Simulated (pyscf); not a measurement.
Structures and frequencies: ωB97X-D3(BJ)/def2-SVP in PySCF. MP2 and CC: frozen core, UHF for open shells. ΔMP2 is the change of the MP2 total energy from the triple- to the quadruple-zeta basis.

### Question
PBE/def2-TZVP puts the barrier of H₃Si–BH–Cl → B–Cl [singlet] + silane (SiH₄) (1,1-elimination; singlet surface; B–Si, B–H broken, H–Si formed) at 65.4 kcal/mol and the reaction energy at +61.9 kcal/mol, from the reactant's optimised structure, which keeps one small imaginary mode (22 cm⁻¹). What do B3LYP-D3(BJ)/def2-TZVP, PBE0-D3(BJ)/def2-TZVP, CCSD(T)/def2-TZVPP + ΔMP2(QZVPP) give on the same structures?

### Answer
B3LYP-D3(BJ): ΔE‡ = 69.6 kcal/mol, ΔE = +60.2 kcal/mol; PBE0-D3(BJ): ΔE‡ = 68.8 kcal/mol, ΔE = +64.5 kcal/mol; CCSD(T): ΔE‡ = 68.7 kcal/mol, ΔE = +55.5 kcal/mol. PBE's barrier lies under all of them, by about 3 to 4 kcal/mol. Its reaction energy lies among theirs. One saddle was located; it need not be the lowest between these sides. The CCSD(T) − MP2 part came from the unnamed code, without density fitting, on the same reference.
